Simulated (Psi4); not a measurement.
**OH− (hydroxide) at wB97M-V/cc-pVTZ (sweep point 2)**

What is the vertical electron affinity of OH− (hydroxide) at wB97M-V/cc-pVTZ (sweep point 2)? 

The results are computed with Psi4 1.11.

### Step 1. Starting point

OH− has 2 atoms, charge -1, and is taken as a singlet. As SMILES, `[OH-]`. Geometry: relaxed at PBE0-D4/def2-TZVPD.

Bond lengths: O1–H2 0.964 Å.

### Step 2. A single-point energy at wB97M-V/cc-pVTZ (sweep point 2)

Input file input.dat:

```
memory 1600 MB

molecule {
  -1 1
  O      0.77818922    -0.24906590     0.40156680
  H     -0.77818922     0.24906590    -0.40156680
  units au
  symmetry c1
}

set globals {
  basis cc-pVTZ
  puream true
  scf_type pk
  dft_radial_points 99
  dft_spherical_points 590
}

e, wfn = energy('wb97m-v', return_wfn=True)
```

On the command line:

```bash
$ psi4 -i input.dat -o output.dat -n 1
```

output.dat:

```text
Psi4 1.11 release

   => Loading Basis Set <=

    Name: CC-PVTZ
    Role: ORBITAL
    Keyword: BASIS

         ---------------------------------------------------------
                                   SCF
                              RKS Reference
                        1 Threads,   1525 MiB Core
         ---------------------------------------------------------

  ==> Geometry <==

    Molecular point group: c1
    Full point group: C_inf_v

    Geometry (in Bohr), charge = -1, multiplicity = 1:

       Center              X                  Y                   Z               Mass
    ------------   -----------------  -----------------  -----------------  -----------------
         O           -0.000000000000    -0.000000000000     0.107929201875    15.994914619570
         H            0.000000000000     0.000000000000    -1.712914755777     1.007825032230

  Running in c1 symmetry.

  Rotational constants: A = ************  B =     19.15140  C =     19.15140 [cm^-1]
  Rotational constants: A = ************  B = 574144.63741  C = 574144.63741 [MHz]
  Nuclear repulsion =    4.393567041470714

  Charge       = -1
  Multiplicity = 1
  Electrons    = 10
  Nalpha       = 5
  Nbeta        = 5

  ==> Algorithm <==

  SCF Algorithm Type is PK.
  DIIS enabled.
  MOM disabled.
  Fractional occupation disabled.
  Guess Type is SAD.
  Energy threshold   = 1.00e-06
  Density threshold  = 1.00e-06
  Integral threshold = 1.00e-12

  ==> Primary Basis <==

  Basis Set: CC-PVTZ
    Blend: CC-PVTZ
    Number of shells: 16
    Number of basis functions: 44
    Number of Cartesian functions: 50
    Spherical Harmonics?: true
    Max angular momentum: 3

  ==> DFT Potential <==

   => LibXC <=

    Version 7.1.2

   => Composite Functional: WB97M-V <=

    wB97M-V Hyb-GGA Exchange-Correlation Functional

    Deriv               =              1
    GGA                 =           TRUE
    Meta                =           TRUE

    Exchange Hybrid     =           TRUE
    MP2 Hybrid          =          FALSE

   => Exchange-Correlation Functionals <=

    1.0000   wB97M-V exchange-correlation functional

   => Exact (HF) Exchange <=

    0.8500            HF,LR [omega = 0.3000]
    0.1500               HF

   => LibXC Density Thresholds  <==

    XC_HYB_MGGA_XC_WB97M_V:  1.00E-13

   => VV10 Non-Local Parameters <=

    VV10 B              =     6.0000E+00
    VV10 C              =     1.0000E-02

   => Molecular Quadrature <=

    Radial Scheme          =       TREUTLER
    Pruning Scheme         =           NONE
    Nuclear Scheme         =       TREUTLER

    Blocking Scheme        =         OCTREE
    BS radius alpha        =              1
    Pruning alpha          =              1
    Radial Points          =             99
    Spherical Points       =            590
    Total Points           =         113608
    Total Blocks           =            900
    Max Points             =            256
    Max Functions          =             44
    Weights Tolerance      =       1.00E-15

  ==> Integral Setup <==

  Using in-core PK algorithm.
   Calculation information:
      Number of atoms:                   2
      Number of AO shells:              16
      Number of primitives:             34
      Number of atomic orbitals:        50
      Number of basis functions:        44

      Integral cutoff                 1.00e-12
      Number of threads:                 1

  Performing in-core PK
  Using 1471635 doubles for integral storage.
  We computed 9316 shell quartets total.
  Whereas there are 9316 unique shell quartets.

  Computing range-separated integrals for PK
  We computed 9316 wK shell quartets total.
  Whereas there are 9316 wK unique shell quartets.

  ==> DiskJK: Disk-Based J/K Matrices <==

    J tasked:                  Yes
    K tasked:                  Yes
    wK tasked:                 Yes
    Omega:               3.000E-01
    Memory [MiB]:              792
    Schwarz Cutoff:          1E-12

  Cached 100.0% of DFT collocation blocks in 0.344 [GiB].

  Minimum eigenvalue in the overlap matrix is 3.9507921295E-03.
  Reciprocal condition number of the overlap matrix is 9.9665889954E-04.
    Using symmetric orthogonalization.

  ==> Pre-Iterations <==

  SCF Guess: Superposition of Atomic Densities via on-the-fly atomic UHF (no occupation information).

   -------------------------
    Irrep   Nso     Nmo
   -------------------------
     A         44      44
   -------------------------
    Total      44      44
   -------------------------

  ==> Iterations <==

                        Total Energy        Delta E     RMS |[F,P]|

   @RKS iter SAD:   -75.18130402292643   -7.51813e+01   0.00000e+00
   @RKS iter   1:   -75.48996327807453   -3.08659e-01   1.92684e-02 ADIIS/DIIS
   @RKS iter   2:   -75.41719961200737    7.27637e-02   2.25084e-02 ADIIS/DIIS
   @RKS iter   3:   -75.75784128777072   -3.40642e-01   5.10813e-04 ADIIS/DIIS
   @RKS iter   4:   -75.75798786128836   -1.46574e-04   1.94653e-04 ADIIS/DIIS
   @RKS iter   5:   -75.75801503647028   -2.71752e-05   1.66785e-05 DIIS
   @RKS iter   6:   -75.75801568866029   -6.52190e-07   4.61766e-06 DIIS
   @RKS iter   7:   -75.75801575595685   -6.72966e-08   1.02500e-06 DIIS
   @RKS iter   8:   -75.75801576015738   -4.20053e-09   1.81566e-07 DIIS
  Energy and wave function converged.

  ==> Post-Iterations <==

   Electrons on quadrature grid:
      Ntotal   =   10.0000000018 ; deviation = 1.762e-09

    Orbital Energies [Eh]
    ---------------------

    Doubly Occupied:

       1A    -18.871503     2A     -0.642421     3A     -0.126450
       4A      0.014543     5A      0.014543

    Virtual:

       6A      0.385668     7A      0.821650     8A      0.948738
       9A      1.052285    10A      1.052285    11A      1.146813
      12A      1.146813    13A      1.348638    14A      1.735549
      15A      1.998257    16A      1.998257    17A      2.291346
      18A      2.291346    19A      2.359708    20A      2.948036
      21A      3.689086    22A      3.689088    23A      3.901664
      24A      3.901664    25A      4.153413    26A      4.153413
      27A      4.196852    28A      4.602528    29A      4.602528
      30A      4.914227    31A      5.197493    32A      5.700583
      33A      5.700583    34A      5.952509    35A      5.952509
      36A      6.801950    37A      6.801951    38A      6.933762
      39A      6.933762    40A      6.954082    41A      7.162396
      42A      7.162396    43A      7.583720    44A     10.842846

    Final Occupation by Irrep:
              A
    DOCC [     5 ]
    NA   [     5 ]
    NB   [     5 ]

  @RKS Final Energy:   -75.75801576015738

   => Energetics <=

    Nuclear Repulsion Energy =              4.3935670414707140
    One-Electron Energy =                -116.9857134501229012
    Two-Electron Energy =                  43.3660370081922935
    DFT Exchange-Correlation Energy =      -6.5741904195337240
    Empirical Dispersion Energy =           0.0000000000000000
    VV10 Nonlocal Energy =                  0.0422840598362369
    Total Energy =                        -75.7580157601573774

Computation Completed

Properties will be evaluated at   0.000000,   0.000000,   0.000000 [a0]

Properties computed using the SCF density matrix

 Multipole Moments:

 ------------------------------------------------------------------------------------
     Multipole            Electronic (a.u.)      Nuclear  (a.u.)        Total (a.u.)
 ------------------------------------------------------------------------------------

 L = 1.  Multiply by 2.5417464519 to convert [e a0] to [Debye]
 Dipole X            :          0.0000000            0.0000000            0.0000000
 Dipole Y            :         -0.0000000            0.0000000           -0.0000000
 Dipole Z            :          0.4241922           -0.8494811           -0.4252890
 Magnitude           :                                                    0.4252890

 ------------------------------------------------------------------------------------

	total time  =         19 seconds =       0.32 minutes

    Psi4 run time: 0:00:19.35
```

Wall time 22 s (1 thread of Intel Xeon Platinum 8259CL at 2.50GHz (Skylake/Cascade Lake), shared host); peak memory 0.6 GiB.

### Step 3. Doublet [OH]2−, same level

Input file calc.dat:

```
memory 1.6 GB

molecule {
  -2 2
  O      0.77818922    -0.24906590     0.40156680
  H     -0.77818922     0.24906590    -0.40156680
  units au
  symmetry c1
}

set reference uks
set puream true
set scf_type pk
set dft_radial_points 99
set dft_spherical_points 590
set maxiter 150

e, wfn = energy('wb97m-v/cc-pVTZ', return_wfn=True)
print_variables()
```

On the command line:

```bash
$ psi4 -n 1 calc.dat calc.out
```

calc.out:

```text
Psi4 1.11 release

   => Loading Basis Set <=

    Name: CC-PVTZ
    Role: ORBITAL
    Keyword: BASIS

         ---------------------------------------------------------
                                   SCF
                              UKS Reference
                        1 Threads,   1525 MiB Core
         ---------------------------------------------------------

  ==> Geometry <==

    Molecular point group: c1
    Full point group: C_inf_v

    Geometry (in Bohr), charge = -2, multiplicity = 2:

       Center              X                  Y                   Z               Mass
    ------------   -----------------  -----------------  -----------------  -----------------
         O           -0.000000000000    -0.000000000000     0.107929201875    15.994914619570
         H            0.000000000000     0.000000000000    -1.712914755777     1.007825032230

  Running in c1 symmetry.

  Rotational constants: A = ************  B =     19.15140  C =     19.15140 [cm^-1]
  Rotational constants: A = ************  B = 574144.63741  C = 574144.63741 [MHz]
  Nuclear repulsion =    4.393567041470714

  Charge       = -2
  Multiplicity = 2
  Electrons    = 11
  Nalpha       = 6
  Nbeta        = 5

  ==> Algorithm <==

  SCF Algorithm Type is PK.
  DIIS enabled.
  MOM disabled.
  Fractional occupation disabled.
  Guess Type is SAD.
  Energy threshold   = 1.00e-06
  Density threshold  = 1.00e-06
  Integral threshold = 1.00e-12

  ==> Primary Basis <==

  Basis Set: CC-PVTZ
    Blend: CC-PVTZ
    Number of shells: 16
    Number of basis functions: 44
    Number of Cartesian functions: 50
    Spherical Harmonics?: true
    Max angular momentum: 3

  ==> DFT Potential <==

   => LibXC <=

    Version 7.1.2

   => Composite Functional: WB97M-V <=

    wB97M-V Hyb-GGA Exchange-Correlation Functional

    Deriv               =              1
    GGA                 =           TRUE
    Meta                =           TRUE

    Exchange Hybrid     =           TRUE
    MP2 Hybrid          =          FALSE

   => Exchange-Correlation Functionals <=

    1.0000   wB97M-V exchange-correlation functional

   => Exact (HF) Exchange <=

    0.8500            HF,LR [omega = 0.3000]
    0.1500               HF

   => LibXC Density Thresholds  <==

    XC_HYB_MGGA_XC_WB97M_V:  1.00E-13

   => VV10 Non-Local Parameters <=

    VV10 B              =     6.0000E+00
    VV10 C              =     1.0000E-02

   => Molecular Quadrature <=

    Radial Scheme          =       TREUTLER
    Pruning Scheme         =           NONE
    Nuclear Scheme         =       TREUTLER

    Blocking Scheme        =         OCTREE
    BS radius alpha        =              1
    Pruning alpha          =              1
    Radial Points          =             99
    Spherical Points       =            590
    Total Points           =         113608
    Total Blocks           =            900
    Max Points             =            256
    Max Functions          =             44
    Weights Tolerance      =       1.00E-15

  ==> Integral Setup <==

  Using in-core PK algorithm.
   Calculation information:
      Number of atoms:                   2
      Number of AO shells:              16
      Number of primitives:             34
      Number of atomic orbitals:        50
      Number of basis functions:        44

      Integral cutoff                 1.00e-12
      Number of threads:                 1

  Performing in-core PK
  Using 1471635 doubles for integral storage.
  We computed 9316 shell quartets total.
  Whereas there are 9316 unique shell quartets.

  Computing range-separated integrals for PK
  We computed 9316 wK shell quartets total.
  Whereas there are 9316 wK unique shell quartets.

  ==> DiskJK: Disk-Based J/K Matrices <==

    J tasked:                  Yes
    K tasked:                  Yes
    wK tasked:                 Yes
    Omega:               3.000E-01
    Memory [MiB]:              792
    Schwarz Cutoff:          1E-12

  Cached 100.0% of DFT collocation blocks in 0.344 [GiB].

  Minimum eigenvalue in the overlap matrix is 3.9507921295E-03.
  Reciprocal condition number of the overlap matrix is 9.9665889954E-04.
    Using symmetric orthogonalization.

  ==> Pre-Iterations <==

  SCF Guess: Superposition of Atomic Densities via on-the-fly atomic UHF (no occupation information).

   -------------------------
    Irrep   Nso     Nmo
   -------------------------
     A         44      44
   -------------------------
    Total      44      44
   -------------------------

  ==> Iterations <==

                        Total Energy        Delta E     RMS |[F,P]|

   @UKS iter SAD:   -75.18130402292643   -7.51813e+01   0.00000e+00
   @UKS iter   1:   -74.96449314669029    2.16811e-01   2.22820e-02 DIIS/ADIIS
   @UKS iter   2:   -74.85920609631806    1.05287e-01   2.66642e-02 DIIS/ADIIS
   @UKS iter   3:   -75.35214888969190   -4.92943e-01   9.16737e-04 DIIS/ADIIS
   @UKS iter   4:   -75.35331285129757   -1.16396e-03   3.15545e-04 DIIS/ADIIS
   @UKS iter   5:   -75.35345323789461   -1.40387e-04   6.92409e-05 DIIS
   @UKS iter   6:   -75.35346085627515   -7.61838e-06   1.69343e-05 DIIS
   @UKS iter   7:   -75.35346125525550   -3.98980e-07   2.70862e-06 DIIS
   @UKS iter   8:   -75.35346127368446   -1.84290e-08   9.37149e-07 DIIS
  Energy and wave function converged.

  ==> Post-Iterations <==

   Electrons on quadrature grid:
      Nalpha   =    6.0000000009 ; deviation = 9.022e-10
      Nbeta    =    5.0000000009 ; deviation = 8.738e-10
      Ntotal   =   11.0000000018 ; deviation = 1.776e-09

   @Spin Contamination Metric:   5.671591229E-04
   @S^2 Expected:                7.500000000E-01
   @S^2 Observed:                7.505671591E-01
   @S   Expected:                5.000000000E-01
   @S   Observed:                5.000000000E-01

    Orbital Energies [Eh]
    ---------------------

    Alpha Occupied:

       1A    -18.590070     2A     -0.366160     3A      0.138818
       4A      0.282483     5A      0.282483     6A      0.423268

    Alpha Virtual:

       7A      1.057423     8A      1.155529     9A      1.295674
      10A      1.295674    11A      1.394046    12A      1.394046
      13A      1.586857    14A      1.938156    15A      2.267342
      16A      2.267342    17A      2.546535    18A      2.546535
      19A      2.619289    20A      3.219697    21A      3.993614
      22A      3.993616    23A      4.183289    24A      4.183289
      25A      4.436412    26A      4.436412    27A      4.442695
      28A      4.878077    29A      4.878077    30A      5.189687
      31A      5.466517    32A      5.971208    33A      5.971208
      34A      6.228231    35A      6.228231    36A      7.073386
      37A      7.073387    38A      7.207132    39A      7.207132
      40A      7.224677    41A      7.431689    42A      7.431689
      43A      7.851905    44A     11.112719

    Beta Occupied:

       1A    -18.585886     2A     -0.354036     3A      0.151928
       4A      0.287652     5A      0.287652

    Beta Virtual:

       6A      0.649637     7A      1.104548     8A      1.193896
       9A      1.305213    10A      1.305213    11A      1.437200
      12A      1.437200    13A      1.609377    14A      2.037929
      15A      2.267943    16A      2.267944    17A      2.565124
      18A      2.565124    19A      2.631894    20A      3.242219
      21A      3.996068    22A      3.996069    23A      4.198839
      24A      4.198839    25A      4.448877    26A      4.448877
      27A      4.499418    28A      4.898909    29A      4.898909
      30A      5.208888    31A      5.484278    32A      5.971614
      33A      5.971614    34A      6.232640    35A      6.232641
      36A      7.077598    37A      7.077598    38A      7.223722
      39A      7.223722    40A      7.248655    41A      7.442804
      42A      7.442804    43A      7.869688    44A     11.138085

    Final Occupation by Irrep:
              A
    DOCC [     5 ]
    SOCC [     1 ]
    NA   [     6 ]
    NB   [     5 ]

  @UKS Final Energy:   -75.35346127368446

   => Energetics <=

    Nuclear Repulsion Energy =              4.3935670414707140
    One-Electron Energy =                -119.3237464147073155
    Two-Electron Energy =                  46.1710676509904019
    DFT Exchange-Correlation Energy =      -6.6395342482222608
    Empirical Dispersion Energy =           0.0000000000000000
    VV10 Nonlocal Energy =                  0.0451846967839970
    Total Energy =                        -75.3534612736844593

  UHF NO Occupations:
  HONO-2 :    4  A 1.9999764
  HONO-1 :    5  A 1.9997849
  HONO-0 :    6  A 1.0000000
  LUNO+0 :    7  A 0.0002151
  LUNO+1 :    8  A 0.0000236
  LUNO+2 :    9  A 0.0000224
  LUNO+3 :   10  A 0.0000224

Computation Completed

Properties will be evaluated at   0.000000,   0.000000,   0.000000 [a0]

Properties computed using the SCF density matrix

 Multipole Moments:

 ------------------------------------------------------------------------------------
     Multipole            Electronic (a.u.)      Nuclear  (a.u.)        Total (a.u.)
 ------------------------------------------------------------------------------------

 L = 1.  Multiply by 2.5417464519 to convert [e a0] to [Debye]
 Dipole X            :         -0.0000000            0.0000000           -0.0000000
 Dipole Y            :         -0.0000000            0.0000000           -0.0000000
 Dipole Z            :          2.3732046           -0.8494811            1.5237235
 Magnitude           :                                                    1.5237235

 ------------------------------------------------------------------------------------

	total time  =         18 seconds =       0.30 minutes

  Variable Map:
  ----------------------------------------------------------------------------
  "CURRENT ENERGY"              =>     -75.353461273684
  "CURRENT REFERENCE ENERGY"    =>     -75.353461273684
  "DD SOLVATION ENERGY"         =>       0.000000000000
  "DFT FUNCTIONAL TOTAL ENERGY" =>     -75.353461273684
  "DFT TOTAL ENERGY"            =>     -75.353461273684
  "DFT VV10 ENERGY"             =>       0.045184696784
  "DFT XC ENERGY"               =>      -6.639534248222
  "GRID ELECTRONS ALPHA"        =>       6.000000000902
  "GRID ELECTRONS BETA"         =>       5.000000000874
  "GRID ELECTRONS TOTAL"        =>      11.000000001776
  "NUCLEAR REPULSION ENERGY"    =>       4.393567041471
  "ONE-ELECTRON ENERGY"         =>    -119.323746414707
  "PCM POLARIZATION ENERGY"     =>       0.000000000000
  "PE ENERGY"                   =>       0.000000000000
  "SCF ITERATION ENERGY"        =>     -75.353461273684
  "SCF ITERATIONS"              =>       8.000000000000
  "SCF TOTAL ENERGY"            =>     -75.353461273684
  "TWO-ELECTRON ENERGY"         =>      46.171067650990
  "XC GRID RADIAL POINTS"       =>      99.000000000000
  "XC GRID SPHERICAL POINTS"    =>     590.000000000000
  "XC GRID TOTAL POINTS"        =>  113608.000000000000

  Array Variable Map:
  ----------------------------------------------------------------------------
  "CURRENT DIPOLE"              =>      -0.000000000000 ... 1.523723451286 1 by 3
  "SCF DIPOLE"                  =>      -0.000000000000 ... 1.523723451286 1 by 3
  "SCF TOTAL ENERGIES"          =>     -75.181304022926 ... -75.353461273684 1 by 9

    Psi4 run time: 0:00:18.28
```

It took 20 s on 1 thread of Intel Xeon Platinum 8259CL at 2.50GHz (Skylake/Cascade Lake), shared host; peak memory 0.6 GiB.

### Step 4. Summary of results

At wB97M-V/cc-pVTZ (sweep point 2):

```
                                                          quantity         value
                                         singlet OH−: total energy  -75.75802 Eh
                                          singlet OH−: HOMO energy       0.40 eV
                                          singlet OH−: LUMO energy      10.49 eV
singlet OH−: HOMO–LUMO gap (to an unbound level, set by the basis)      10.10 eV
                                      doublet [OH]2−: total energy  -75.35346 Eh
                doublet [OH]2−: HOMO energy (highest over α and β)      11.52 eV
                 doublet [OH]2−: LUMO energy (lowest over α and β)      17.68 eV
                                              doublet [OH]2−: ⟨S²⟩         0.751
               vertical electron affinity (to the doublet dianion)    -11.008 eV
```

What this shows: The dianion lies 11.01 eV (1062 kJ/mol) above the anion: the electron isn't bound at this level, and such a value depends on the basis. Without diffuse functions anions come out too high. The HOMO (singlet OH−) lies at positive energy, 0.40 eV; only total energies tell whether the electron is bound. The HOMO (doublet [OH]2−) lies at positive energy, 11.52 eV; only total energies tell whether the electron is bound.
